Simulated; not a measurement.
The same path of AlClFH (4 atoms, charge 0, multiplicity 1) was run twice with different band settings. Lost on the way: Al1–Cl2, Al1–H3. Made: Cl2–H3.

All numbers below come from RKS B3LYP-D4/def2-TZVP.

Relaxed end points:

```xyz
4
Properties=species:S:1:pos:R:3
Al 0.477 0.000 0.139
Cl 0.783 0.000 2.204
H 1.652 0.000 -0.881
F -1.077 0.000 -0.404
```

```xyz
4
Properties=species:S:1:pos:R:3
Al -0.776 0.000 -1.235
Cl 1.563 0.000 1.316
H 2.744 0.000 0.812
F -1.695 0.000 0.165
```

Common settings: movable images 9; climbing image yes; spring 5.0 eV/Å²; optimiser quadratic models (default); force threshold 0.03 eV/Å; iteration limit 60; end points relaxed.

| run | start path |
| --- | --- |
| 1 | through a guess of the saddle point |
| 2 | straight line |

What does each run give, and how far can it be trusted?

Run 1: converged after 15 iterations, highest image 2.969 eV above the first end. Neighbouring images differ by up to 1.3 eV, so the band resolves the path poorly. A vibrational analysis at the climbing image gives one clearly imaginary mode, 1063i cm⁻¹: a first-order saddle point.
Run 2: converged after 10 iterations, highest image 2.970 eV above the first end. Neighbouring images differ by up to 1.3 eV, so the band resolves the path poorly. Another band between the same ends (9 images) ends at a top of the same energy, where a vibrational analysis finds 1 clearly imaginary mode.
The orbitals stay closed-shell, which can raise the energy where a bond breaks towards radicals; this wasn't checked here.

Wall times: B3LYP-D4/def2-TZVP vibrational analysis, 8.7 s; B3LYP-D4/def2-TZVP relaxation (2 runs, 4 atoms), 6.2 to 14 s each; B3LYP-D4/def2-TZVP path search (2 runs, 4 atoms), 74 s to 1.7 min each. They ran on 4 threads of Arm Neoverse V1. Launch command: `dft run input.yaml --threads 4 --pin off --max-ram 5120MiB --backend cpu --events-out ev --progress --plain --runs-dir out`. The times give a sense of scale, and aren't a controlled comparison. The hosts were shared, and the program was a development build.
